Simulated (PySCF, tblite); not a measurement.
# C3H7NO: deprotonation, part 3 of 4

tblite 0.8.0 and PySCF 2.14.0. Atoms count from 0. The steps go on from the part before.

## 21. Vibrational analysis with GFN2-xTB

The job: settings as JSON, then the geometry in Å.

```
{"job": {"kind": "ir", "xc": "GFN2-xTB", "basis": "xTB"}, "charge": -1, "multiplicity": 1}
C      1.879609    -0.068924     0.616411
N      0.508770    -0.357773     0.286332
C     -0.421425     0.383753    -0.307480
C     -1.847732    -0.188213    -0.146767
O     -0.247302     1.457004    -0.926873
H      2.473131    -0.975038     0.346844
H      2.218474     0.754463    -0.030713
H      0.165793    -1.194169     0.744013
H     -2.186829    -0.099305     0.888557
H     -1.884584    -1.242885    -0.431242
H     -2.528448     0.373442    -0.783295
```

Output:

```text
mode    cm-1     km/mol
  1      91.1      0.35
  2     186.6      4.66
  3     237.2      8.10
  4     296.8     21.57
  5     405.6      2.49
  6     468.2     24.56
  7     590.5     11.68
  8     656.2     55.18
  9     854.3      7.20
 10     902.2    411.21
 11     964.1     12.62
 12    1001.8    116.66
 13    1089.2     33.43
 14    1177.4      2.75
 15    1244.3     63.86
 16    1354.4      4.09
 17    1422.8     40.72
 18    1496.1     30.93
 19    1498.1     28.61
 20    1504.9      0.77
 21    1699.7    497.63
 22    2633.9    710.42
 23    2844.1    270.78
 24    2933.2    109.60
 25    2948.2     76.63
 26    3025.7     51.76
 27    3357.1     38.80
ZPE 220.613  H(298)-E 239.455  G(298)-E 144.350 kJ/mol  S 318.98 J/(mol K)
```

The strongest bands and the atoms that carry them (share of the mass-weighted mode):

```tsv
cm⁻¹	km/mol	atoms
902	411.2	C0 22 %, H8 16 %, H5 13 %, H6 10 %
1002	116.7	H10 17 %, H6 16 %, H8 16 %, H5 16 %
1244	63.9	H7 30 %, C2 22 %, N1 16 %, O4 13 %
1700	497.6	C2 63 %, O4 19 %, N1 15 %
2634	710.4	H5 93 %
2844	270.8	H6 93 %
2933	109.6	H8 53 %, H9 38 %
2948	76.6	H9 55 %, H8 40 %
```

## 22. Relaxing the molecule at PBE0-D3(BJ)/ma-def2-SVP

This step treats C₃H₆NO−, `[CH2-]NC(C)=O`.

The job, as its differences from that of step 21:

```diff
@@ -1,2 +1,2 @@
-{"job": {"kind": "ir", "xc": "GFN2-xTB", "basis": "xTB"}, "charge": -1, "multiplicity": 1}
+{"job": {"xc": "PBE0", "basis": "ma-def2-SVP", "d3": "d3bj", "grid": 1, "kind": "geom"}, "charge": -1, "multiplicity": 1}
 C      1.879609    -0.068924     0.616411
```

Output:

```text
step   0  E = -247.42097734  max force = 0.014132
step   1  E = -247.42284101  max force = 0.004753
step   2  E = -247.42311958  max force = 0.002191
step   3  E = -247.42332215  max force = 0.003843
step   4  E = -247.42377650  max force = 0.007491
step   5  E = -247.42424571  max force = 0.004893
step   6  E = -247.42442937  max force = 0.002295
step   7  E = -247.42445047  max force = 0.004583
step   8  E = -247.42455200  max force = 0.001652
step   9  E = -247.42457540  max force = 0.000326
step  10  E = -247.42460356  max force = 0.001270
step  11  E = -247.42461659  max force = 0.001202
step  12  E = -247.42462296  max force = 0.000518
step  13  E = -247.42462465  max force = 0.000071
optimisation converged
```

Run time: 51 s. Hardware: 1 thread of Arm Neoverse V1, shared host; peak memory 0.48 GiB.

Relaxation path:

```tsv
step	energy from step 0 (eV)	largest force component (eV/Å)
0	0.0000	0.7267
1	-0.0507	0.2444
2	-0.0583	0.1127
3	-0.0638	0.1976
4	-0.0762	0.3852
5	-0.0889	0.2516
6	-0.0939	0.1180
7	-0.0945	0.2357
8	-0.0973	0.0849
9	-0.0979	0.0168
10	-0.0987	0.0653
11	-0.0990	0.0618
12	-0.0992	0.0266
13	-0.0992	0.0037
```

Close pairs (by a distance rule), those that changed most:

```tsv
bond	before (Å)	after (Å)	change (Å)
C2–C3	1.545	1.521	-0.024
C3–H10	1.088	1.102	+0.014
C3–H8	1.093	1.105	+0.012
C3–H9	1.093	1.103	+0.010
N1–C2	1.330	1.339	+0.010
C0–H5	1.116	1.110	-0.007
C2–O4	1.251	1.245	-0.006
N1–H7	1.013	1.012	-0.002
```

The next job starts from the end point, and lists it.

```tsv
at the end point	value
point group (found at 0.08 Å tolerance)	C1
rotational constants (GHz, main isotopes)	10.008, 3.985, 2.927
```

## 23. Harmonic vibrations (C₃H₆NO−, [CH2-]NC(C)=O, multiplicity 1): PBE0-D3(BJ)/ma-def2-SVP

The job: settings as JSON, then the geometry in Å.

```
{"job": {"xc": "PBE0", "basis": "ma-def2-SVP", "d3": "d3bj", "grid": 2, "kind": "hessian"}, "charge": -1, "multiplicity": 1}
C      1.906579    -0.276940     0.527830
N      0.518406    -0.488797     0.208945
C     -0.415719     0.405169    -0.140286
C     -1.846115    -0.112824    -0.144433
O     -0.200251     1.602806    -0.403391
H      2.525911    -0.978829    -0.068097
H      2.167526     0.757121     0.255557
H      0.150878    -1.395953     0.464982
H     -2.424273     0.375159     0.661357
H     -1.925945    -1.205191    -0.012057
H     -2.327414     0.165167    -1.096166
```

Output:

```text
coarse grid: 9128 points
cycle   1  E = -247.1989983333  dE =  6.004e-01  |g| = 8.774e-01  |ddm| = 3.682e+00
cycle   2  E = -245.7845166802  dE =  1.414e+00  |g| = 2.214e+00  |ddm| = 4.439e+02
cycle   3  E = -247.3639084179  dE = -1.579e+00  |g| = 2.608e-01  |ddm| = 4.439e+02
cycle   4  E = -247.3812326153  dE = -1.732e-02  |g| = 1.612e-01  |ddm| = 8.513e-01
cycle   5  E = -247.3859830369  dE = -4.750e-03  |g| = 8.262e-02  |ddm| = 3.915e-01
cycle   6  E = -247.3877001714  dE = -1.717e-03  |g| = 1.887e-02  |ddm| = 1.734e-01
cycle   7  E = -247.3877889866  dE = -8.882e-05  |g| = 2.239e-03  |ddm| = 3.776e-02
cycle   8  E = -247.3877898855  dE = -8.990e-07  |g| = 1.328e-03  |ddm| = 8.854e-03
final grid: 88056 points
cycle   9  E = -247.4246058396  dE = -7.413e-06  |g| = 1.059e-02  |ddm| = 5.849e-02
cycle  10  E = -247.4245321366  dE =  7.370e-05  |g| = 2.122e-02  |ddm| = 5.513e-02
cycle  11  E = -247.4246296559  dE = -9.752e-05  |g| = 2.318e-03  |ddm| = 3.782e-02
cycle  12  E = -247.4246309965  dE = -1.341e-06  |g| = 2.224e-04  |ddm| = 3.806e-03
cycle  13  E = -247.4246310051  dE = -8.654e-09  |g| = 1.332e-04  |ddm| = 1.878e-03
cycle  14  E = -247.4246310100  dE = -4.850e-09  |g| = 4.059e-05  |ddm| = 1.460e-03
cycle  15  E = -247.4246310107  dE = -6.691e-10  |g| = 1.418e-05  |ddm| = 6.385e-04
cycle  16  E = -247.4246310108  dE = -1.205e-10  |g| = 4.308e-06  |ddm| = 4.135e-04
cycle  17  E = -247.4246310108  dE = -2.467e-11  |g| = 1.802e-06  |ddm| = 2.493e-04
converged SCF energy = -247.4246310108

mode    cm-1
  1     143.5
  2     214.9
  3     252.0
  4     275.5
  5     423.9
  6     579.6
  7     623.8
  8     663.7
  9     801.2
 10     908.4
 11     973.7
 12    1017.9
 13    1121.0
 14    1201.1
 15    1288.0
 16    1356.7
 17    1429.2
 18    1431.8
 19    1455.8
 20    1541.9
 21    1722.4
 22    2982.5
 23    3013.9
 24    3092.5
 25    3123.7
 26    3138.9
 27    3644.0
ZPE 229.812  H(298)-E 248.004  G(298)-E 154.366 kJ/mol  S 314.06 J/(mol K)
```

Wall time 2.7 min (1 thread of Arm Neoverse V1, shared host); peak memory 1.7 GiB.

Zero-point energy 229.81 kJ/mol (xTB gave 220.61).

## 24. Single point (C₃H₆NO−, [CH2-]NC(C)=O, multiplicity 1): wB97X-D3(BJ)/ma-def2-TZVP

Geometry: PBE0-D3(BJ)/ma-def2-SVP.

The job, as its differences from that of step 23:

```diff
@@ -1,2 +1,2 @@
-{"job": {"xc": "PBE0", "basis": "ma-def2-SVP", "d3": "d3bj", "grid": 2, "kind": "hessian"}, "charge": -1, "multiplicity": 1}
+{"job": {"kind": "sp", "xc": "wB97X", "basis": "ma-def2-TZVP", "d3": "d3bj", "grid": 2}, "charge": -1, "multiplicity": 1}
 C      1.906579    -0.276940     0.527830
```

Output:

```text
coarse grid: 9128 points
cycle   1  E = -247.8796601081  dE =  7.379e-01  |g| = 9.194e-01  |ddm| = 2.397e+00
cycle   2  E = -247.7696827109  dE =  1.100e-01  |g| = 1.289e+00  |ddm| = 2.913e+00
cycle   3  E = -248.0661305002  dE = -2.964e-01  |g| = 1.163e-01  |ddm| = 1.798e+00
cycle   4  E = -248.0687855217  dE = -2.655e-03  |g| = 6.058e-02  |ddm| = 1.895e-01
cycle   5  E = -248.0697728291  dE = -9.873e-04  |g| = 1.436e-02  |ddm| = 1.109e-01
cycle   6  E = -248.0698964301  dE = -1.236e-04  |g| = 6.927e-03  |ddm| = 6.955e-02
cycle   7  E = -248.0699411319  dE = -4.470e-05  |g| = 2.368e-03  |ddm| = 6.326e-02
cycle   8  E = -248.0699583785  dE = -1.725e-05  |g| = 1.260e-03  |ddm| = 7.121e-02
cycle   9  E = -248.0699618662  dE = -3.488e-06  |g| = 5.536e-04  |ddm| = 4.165e-02
final grid: 88056 points
cycle  10  E = -248.0591314090  dE = -3.891e-05  |g| = 4.675e-03  |ddm| = 3.967e-02
cycle  11  E = -248.0591297033  dE =  1.706e-06  |g| = 5.865e-03  |ddm| = 1.178e-02
cycle  12  E = -248.0591356613  dE = -5.958e-06  |g| = 4.986e-04  |ddm| = 4.728e-03
cycle  13  E = -248.0591357716  dE = -1.102e-07  |g| = 2.759e-04  |ddm| = 3.810e-03
cycle  14  E = -248.0591358142  dE = -4.266e-08  |g| = 8.294e-05  |ddm| = 2.339e-03
cycle  15  E = -248.0591358339  dE = -1.972e-08  |g| = 4.844e-05  |ddm| = 2.725e-03
cycle  16  E = -248.0591358408  dE = -6.832e-09  |g| = 2.316e-05  |ddm| = 1.932e-03
converged SCF energy = -248.0591358408
```

Wall time 10 s (1 thread of Arm Neoverse V1, shared host); peak memory 0.67 GiB.

## 25. Single point (C3H6NO radical): wB97X-D3(BJ)/ma-def2-TZVP

Geometry: PBE0-D3(BJ)/ma-def2-SVP, that of another charge or spin state.

The job, as its differences from that of step 24:

```diff
@@ -1,2 +1,2 @@
-{"job": {"kind": "sp", "xc": "wB97X", "basis": "ma-def2-TZVP", "d3": "d3bj", "grid": 2}, "charge": -1, "multiplicity": 1}
+{"job": {"kind": "sp", "xc": "wB97X", "basis": "ma-def2-TZVP", "d3": "d3bj", "grid": 2}, "charge": 0, "multiplicity": 2}
 C      1.906579    -0.276940     0.527830
```

Output:

```text
final grid: 88056 points
cycle   1  E = -248.0119676565  dE = -3.508e-02  |g| = 2.123e-01  |ddm| = 6.550e-01
cycle   2  E = -248.0219422645  dE = -9.975e-03  |g| = 1.603e-01  |ddm| = 2.636e-01
cycle   3  E = -248.0339179734  dE = -1.198e-02  |g| = 3.206e-02  |ddm| = 1.307e-01
cycle   4  E = -248.0343633993  dE = -4.454e-04  |g| = 1.027e-02  |ddm| = 2.853e-02
cycle   5  E = -248.0345271442  dE = -1.637e-04  |g| = 5.703e-03  |ddm| = 2.212e-02
cycle   6  E = -248.0345713993  dE = -4.426e-05  |g| = 1.787e-03  |ddm| = 1.085e-02
cycle   7  E = -248.0345792711  dE = -7.872e-06  |g| = 7.902e-04  |ddm| = 4.973e-03
cycle   8  E = -248.0345805043  dE = -1.233e-06  |g| = 4.314e-04  |ddm| = 1.893e-03
cycle   9  E = -248.0345808324  dE = -3.281e-07  |g| = 1.400e-04  |ddm| = 1.164e-03
cycle  10  E = -248.0345808859  dE = -5.353e-08  |g| = 7.660e-05  |ddm| = 3.882e-04
cycle  11  E = -248.0345809046  dE = -1.873e-08  |g| = 3.512e-05  |ddm| = 2.691e-04
cycle  12  E = -248.0345809078  dE = -3.217e-09  |g| = 2.042e-05  |ddm| = 7.527e-05
converged SCF energy = -248.0345809078
```

Run time: 18 s. Hardware: 1 thread of Arm Neoverse V1, shared host; peak memory 0.81 GiB.

## 26. Deprotonation: wB97X-D3(BJ)/ma-def2-TZVP

This step combines the energies above: geometries from PBE0-D3(BJ)/ma-def2-SVP, zero-point and thermal terms from PBE0-D3(BJ)/ma-def2-SVP.

The job: settings as JSON, then the geometry in Å.

```
{"job": {"kind": "ac", "geom": {"xc": "PBE0", "basis": "ma-def2-SVP", "d3": "d3bj", "grid": 1}, "hess": 1, "level": {"xc": "wB97X", "basis": "ma-def2-TZVP", "d3": "d3bj"}}, "charge": 0, "multiplicity": 1}
C      1.890163     0.090325     0.223652
N      0.534975    -0.373357     0.083184
C     -0.531647     0.472554     0.030092
C     -1.880531    -0.188147    -0.130361
O     -0.417348     1.682947     0.102949
H      1.860990     1.186073     0.283326
H      2.358872    -0.300383     1.140912
H      2.509134    -0.198762    -0.640835
H      0.362047    -1.366578     0.015455
H     -2.528662     0.132546     0.697255
H     -1.840317    -1.286300    -0.151758
H     -2.338077     0.172169    -1.062832
```

Output (the driver's rows laid out field by field):

```text
deprotonation site by site, wB97X-D3(BJ)/ma-def2-TZVP // PBE0-D3(BJ)/ma-def2-SVP

row 1
  formula                 C3H6NO
  charge                  -1
  multiplicity            1
  smiles                  C/N=C(/C)[O-]
  kept                    yes
  pieces                  1
  point_group             C1
  atom                    1
  element                 N
  faults                  imaginary_mode
  electronic              1564.91
  enthalpy                1531.48
  free_energy             1502.05
  share_gas               1.0

row 2
  formula                 C3H6NO
  charge                  -1
  multiplicity            1
  smiles                  C=C([O-])NC
  kept                    yes
  pieces                  1
  point_group             C1
  atom                    3
  element                 C
  electronic              1631.54
  enthalpy                1597.96
  free_energy             1568.87
  vertical_detachment_ev  1.7
  share_gas               1.966e-12

row 3
  formula                 C3H6NO
  charge                  -1
  multiplicity            1
  smiles                  [CH2-]NC(C)=O
  kept                    yes
  pieces                  1
  point_group             C1
  atom                    0
  element                 C
  electronic              1730.11
  enthalpy                1695.66
  free_energy             1666.54
  vertical_detachment_ev  0.668
  share_gas               1.523e-29
```

Wall time 18 min (1 thread of Arm Neoverse V1, shared host); peak memory 0.81 GiB.

Energy needed to remove a proton (kJ/mol, gas phase, 298 K for the thermal columns):

```tsv
site	product	electronic	enthalpy	free energy
N1	C/N=C(/C)[O-]	1564.9	1531.5	1502.0
C3	C=C([O-])NC	1631.5	1598.0	1568.9
C0	[CH2-]NC(C)=O	1730.1	1695.7	1666.5
```

The driver flags rows whose values are rough: an imaginary mode (N1).

## 27. Single point (C3H7NO): wB97X-D3(BJ)/def2-SVP

Geometry: PBE0-D3(BJ)/ma-def2-SVP.

The job, as its differences from that of step 26:

```diff
@@ -1,2 +1,2 @@
-{"job": {"kind": "ac", "geom": {"xc": "PBE0", "basis": "ma-def2-SVP", "d3": "d3bj", "grid": 1}, "hess": 1, "level": {"xc": "wB97X", "basis": "ma-def2-TZVP", "d3": "d3bj"}}, "charge": 0, "multiplicity": 1}
+{"job": {"kind": "sp", "xc": "wB97X", "basis": "def2-SVP", "d3": "d3bj", "grid": 2}, "charge": 0, "multiplicity": 1}
 C      1.890163     0.090325     0.223652
```

Output:

```text
coarse grid: 9752 points
cycle   1  E = -248.2492723191  dE =  7.823e-01  |g| = 8.441e-01  |ddm| = 3.369e+00
cycle   2  E = -248.1228544827  dE =  1.264e-01  |g| = 1.232e+00  |ddm| = 2.061e+00
cycle   3  E = -248.4030283612  dE = -2.802e-01  |g| = 6.119e-02  |ddm| = 1.246e+00
cycle   4  E = -248.4037783342  dE = -7.500e-04  |g| = 3.869e-02  |ddm| = 8.490e-02
cycle   5  E = -248.4040965180  dE = -3.182e-04  |g| = 6.885e-03  |ddm| = 3.471e-02
cycle   6  E = -248.4041166513  dE = -2.013e-05  |g| = 3.149e-03  |ddm| = 1.558e-02
cycle   7  E = -248.4041205781  dE = -3.927e-06  |g| = 1.012e-03  |ddm| = 7.706e-03
final grid: 93432 points
cycle   8  E = -248.4378895483  dE = -1.502e-05  |g| = 5.715e-03  |ddm| = 1.603e-02
cycle   9  E = -248.4378857911  dE =  3.757e-06  |g| = 7.574e-03  |ddm| = 1.019e-02
cycle  10  E = -248.4378961667  dE = -1.038e-05  |g| = 3.400e-04  |ddm| = 5.965e-03
cycle  11  E = -248.4378962046  dE = -3.791e-08  |g| = 1.816e-04  |ddm| = 5.522e-04
cycle  12  E = -248.4378962159  dE = -1.131e-08  |g| = 3.500e-05  |ddm| = 3.233e-04
cycle  13  E = -248.4378962166  dE = -7.197e-10  |g| = 2.268e-05  |ddm| = 1.029e-04
converged SCF energy = -248.4378962166
```

Wall time 3.1 s (1 thread of Arm Neoverse V1, shared host); peak memory 0.54 GiB.

## 28. Single point (C₃H₆NO−, C/N=C(/C)[O-], multiplicity 1): wB97X-D3(BJ)/def2-SVP

Geometry: PBE0-D3(BJ)/ma-def2-SVP.

The job: settings as JSON, then the geometry in Å.

```
{"job": {"kind": "sp", "xc": "wB97X", "basis": "def2-SVP", "d3": "d3bj", "grid": 2}, "charge": -1, "multiplicity": 1}
C      1.832731     0.089993     0.198453
N      0.511428    -0.450240     0.056504
C     -0.465539     0.436325     0.041062
C     -1.859883    -0.169156    -0.127547
O     -0.405945     1.694118     0.140451
H      1.846038     1.194281     0.301323
H      2.349988    -0.337544     1.083949
H      2.474400    -0.172583    -0.670313
H     -2.507788     0.160977     0.702269
H     -1.824328    -1.268298    -0.158546
H     -2.314137     0.210857    -1.058972
```

Output:

```text
coarse grid: 9128 points
cycle   1  E = -247.6257322148  dE =  5.777e-01  |g| = 8.788e-01  |ddm| = 3.311e+00
cycle   2  E = -247.6012549619  dE =  2.448e-02  |g| = 1.019e+00  |ddm| = 2.186e+00
cycle   3  E = -247.7866466648  dE = -1.854e-01  |g| = 1.192e-01  |ddm| = 1.215e+00
cycle   4  E = -247.7893498317  dE = -2.703e-03  |g| = 4.994e-02  |ddm| = 1.510e-01
cycle   5  E = -247.7898859468  dE = -5.361e-04  |g| = 1.108e-02  |ddm| = 6.127e-02
cycle   6  E = -247.7899192520  dE = -3.331e-05  |g| = 2.901e-03  |ddm| = 1.749e-02
cycle   7  E = -247.7899224312  dE = -3.179e-06  |g| = 6.917e-04  |ddm| = 8.467e-03
final grid: 88056 points
cycle   8  E = -247.8242569420  dE = -1.259e-05  |g| = 5.043e-03  |ddm| = 1.463e-02
cycle   9  E = -247.8242539661  dE =  2.976e-06  |g| = 6.635e-03  |ddm| = 9.894e-03
cycle  10  E = -247.8242620550  dE = -8.089e-06  |g| = 3.281e-04  |ddm| = 5.917e-03
cycle  11  E = -247.8242620838  dE = -2.877e-08  |g| = 2.240e-04  |ddm| = 5.778e-04
cycle  12  E = -247.8242620963  dE = -1.252e-08  |g| = 3.989e-05  |ddm| = 3.693e-04
cycle  13  E = -247.8242620970  dE = -7.174e-10  |g| = 2.129e-05  |ddm| = 1.073e-04
converged SCF energy = -247.8242620970
```

It took 2.7 s on 1 thread of Arm Neoverse V1, shared host; peak memory 0.52 GiB.

## 29. Single point (C₃H₆NO−, C=C([O-])NC, multiplicity 1): wB97X-D3(BJ)/def2-SVP

Geometry: PBE0-D3(BJ)/ma-def2-SVP.

The job: settings as JSON, then the geometry in Å.

```
{"job": {"kind": "sp", "xc": "wB97X", "basis": "def2-SVP", "d3": "d3bj", "grid": 2}, "charge": -1, "multiplicity": 1}
C      1.849500     0.117893     0.317942
N      0.506041    -0.348225     0.496479
C     -0.545753     0.425575    -0.124406
C     -1.676242    -0.292796    -0.514745
O     -0.333693     1.659396    -0.231669
H      1.832319     1.213038     0.421664
H      2.525551    -0.305110     1.083355
H      2.286854    -0.105332    -0.683902
H      0.390602    -1.338535     0.312324
H     -1.761217    -1.370085    -0.336524
H     -2.544644     0.243609    -0.901856
```

Output:

```text
coarse grid: 9128 points
cycle   1  E = -247.5994719443  dE =  6.642e-01  |g| = 8.692e-01  |ddm| = 3.336e+00
cycle   2  E = -247.5533366026  dE =  4.614e-02  |g| = 1.068e+00  |ddm| = 2.377e+00
cycle   3  E = -247.7630022522  dE = -2.097e-01  |g| = 1.112e-01  |ddm| = 1.408e+00
cycle   4  E = -247.7657813918  dE = -2.779e-03  |g| = 3.522e-02  |ddm| = 1.262e-01
cycle   5  E = -247.7661175601  dE = -3.362e-04  |g| = 6.201e-03  |ddm| = 5.289e-02
cycle   6  E = -247.7661345853  dE = -1.703e-05  |g| = 2.916e-03  |ddm| = 1.576e-02
cycle   7  E = -247.7661382306  dE = -3.645e-06  |g| = 7.859e-04  |ddm| = 8.776e-03
final grid: 88056 points
cycle   8  E = -247.8001224760  dE = -1.386e-05  |g| = 5.272e-03  |ddm| = 1.600e-02
cycle   9  E = -247.8001199822  dE =  2.494e-06  |g| = 6.634e-03  |ddm| = 9.773e-03
cycle  10  E = -247.8001280186  dE = -8.036e-06  |g| = 2.499e-04  |ddm| = 6.054e-03
cycle  11  E = -247.8001280416  dE = -2.295e-08  |g| = 1.481e-04  |ddm| = 5.854e-04
cycle  12  E = -247.8001280485  dE = -6.925e-09  |g| = 2.472e-05  |ddm| = 2.988e-04
converged SCF energy = -247.8001280485
```

It took 2.4 s on 1 thread of Arm Neoverse V1, shared host; peak memory 0.53 GiB.

## 30. Single point (C₃H₆NO−, [CH2-]NC(C)=O, multiplicity 1): wB97X-D3(BJ)/def2-SVP

Geometry: PBE0-D3(BJ)/ma-def2-SVP.

The job: settings as JSON, then the geometry in Å.

```
{"job": {"kind": "sp", "xc": "wB97X", "basis": "def2-SVP", "d3": "d3bj", "grid": 2}, "charge": -1, "multiplicity": 1}
C      1.906579    -0.276940     0.527830
N      0.518406    -0.488797     0.208945
C     -0.415719     0.405169    -0.140286
C     -1.846115    -0.112824    -0.144433
O     -0.200251     1.602806    -0.403391
H      2.525911    -0.978829    -0.068097
H      2.167526     0.757121     0.255557
H      0.150878    -1.395953     0.464982
H     -2.424273     0.375159     0.661357
H     -1.925945    -1.205191    -0.012057
H     -2.327414     0.165167    -1.096166
```

Output:

```text
coarse grid: 9128 points
cycle   1  E = -247.5413028815  dE =  7.260e-01  |g| = 9.020e-01  |ddm| = 3.358e+00
cycle   2  E = -247.4606386327  dE =  8.066e-02  |g| = 1.182e+00  |ddm| = 2.371e+00
cycle   3  E = -247.7189973436  dE = -2.584e-01  |g| = 1.162e-01  |ddm| = 1.402e+00
cycle   4  E = -247.7217782398  dE = -2.781e-03  |g| = 5.029e-02  |ddm| = 1.558e-01
cycle   5  E = -247.7223670273  dE = -5.888e-04  |g| = 1.215e-02  |ddm| = 6.070e-02
cycle   6  E = -247.7224106951  dE = -4.367e-05  |g| = 3.543e-03  |ddm| = 2.051e-02
cycle   7  E = -247.7224169489  dE = -6.254e-06  |g| = 1.027e-03  |ddm| = 1.342e-02
final grid: 88056 points
cycle   8  E = -247.7563234314  dE = -1.554e-05  |g| = 5.347e-03  |ddm| = 1.699e-02
cycle   9  E = -247.7563203215  dE =  3.110e-06  |g| = 7.131e-03  |ddm| = 1.110e-02
cycle  10  E = -247.7563297294  dE = -9.408e-06  |g| = 4.088e-04  |ddm| = 6.363e-03
cycle  11  E = -247.7563298067  dE = -7.728e-08  |g| = 2.607e-04  |ddm| = 1.218e-03
cycle  12  E = -247.7563298401  dE = -3.340e-08  |g| = 5.843e-05  |ddm| = 9.362e-04
cycle  13  E = -247.7563298439  dE = -3.788e-09  |g| = 3.514e-05  |ddm| = 4.084e-04
converged SCF energy = -247.7563298439
```

Run time: 2.7 s. Hardware: 1 thread of Arm Neoverse V1, shared host; peak memory 0.52 GiB.

[end of part 3 of 4]
